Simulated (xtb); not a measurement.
xtb input (GFN2-xTB):

```bash
xtb mol.xyz --gfn 2 --sp --chrg 1 --uhf 1
```
mol.xyz:
```
2

F     -0.00000000    -0.00000000    -0.09245367
H      0.00000000     0.00000000     0.83208299
```

End of the output:

```
         :::::::::::::::::::::::::::::::::::::::::::::::::::::
         ::                     SUMMARY                     ::
         :::::::::::::::::::::::::::::::::::::::::::::::::::::
         :: total energy              -4.466133935325 Eh    ::
         :: gradient norm              0.106568479731 Eh/a0 ::
         :: HOMO-LUMO gap             20.691414722321 eV    ::
         ::.................................................::
         :: SCC energy                -4.487298957678 Eh    ::
         :: -> isotropic ES            0.215649276860 Eh    ::
         :: -> anisotropic ES         -0.004119047398 Eh    ::
         :: -> anisotropic XC         -0.000331448549 Eh    ::
         :: -> dispersion             -0.000018599425 Eh    ::
         :: repulsion energy           0.021165022353 Eh    ::
         :: add. restraining           0.000000000000 Eh    ::
         :: total charge               1.000000000000 e     ::
         :::::::::::::::::::::::::::::::::::::::::::::::::::::

           -------------------------------------------------
          |                Property Printout                |
           -------------------------------------------------

    * Orbital Energies and Occupations

         #    Occupation            Energy/Eh            Energy/eV
      -------------------------------------------------------------
         1        2.0000           -1.3112522             -35.6810
         2        2.0000           -1.0768298             -29.3020
         3        1.5000           -1.0391165             -28.2758
         4        1.5000           -1.0391165             -28.2758 (HOMO)
         5                         -0.2787210              -7.5844 (LUMO)
      -------------------------------------------------------------
                  HL-Gap            0.7603955 Eh           20.6914 eV
             Fermi-level           -0.8490176 Eh          -23.1029 eV

     #   Z          covCN         q      C6AA      α(0)
     1   9 F        0.741     0.378     6.691     3.055
     2   1 H        0.741     0.622     0.232     0.760

 Mol. C6AA /au·bohr⁶  :          9.297796
 Mol. C8AA /au·bohr⁸  :        151.450680
 Mol. α(0) /au        :          3.815215

Wiberg/Mayer (AO) data.
largest (>0.10) Wiberg bond orders for each atom

 ---------------------------------------------------------------------------
     #   Z sym  total        # sym  WBO       # sym  WBO       # sym  WBO
 ---------------------------------------------------------------------------
     1   9 F    0.613 --     2 H    0.613
     2   1 H    0.613 --     1 F    0.613
 ---------------------------------------------------------------------------

Topologies differ in total number of bonds
Writing topology from bond orders to xtbtopo.mol

molecular dipole:
                 x           y           z       tot (Debye)
 q only:        0.000       0.000       0.912
   full:        0.000      -0.000       1.121       2.850
molecular quadrupole (traceless):
                xx          xy          yy          xz          yz          zz
 q only:       -0.775       0.000      -0.775       0.000       0.000       1.550
  q+dip:       -0.948       0.000      -0.948      -0.000       0.000       1.895
Note: The following floating-point exceptions are signalling: IEEE_DENORMAL
normal termination of xtb
   full:       -0.779       0.000      -0.779      -0.000       0.000       1.558

           -------------------------------------------------
          | TOTAL ENERGY               -4.466133935325 Eh   |
          | GRADIENT NORM               0.106568479731 Eh/α |
          | HOMO-LUMO GAP              20.691414722321 eV   |
           -------------------------------------------------

------------------------------------------------------------------------
------------------------------------------------------------------------
 total:
 SCF:
```
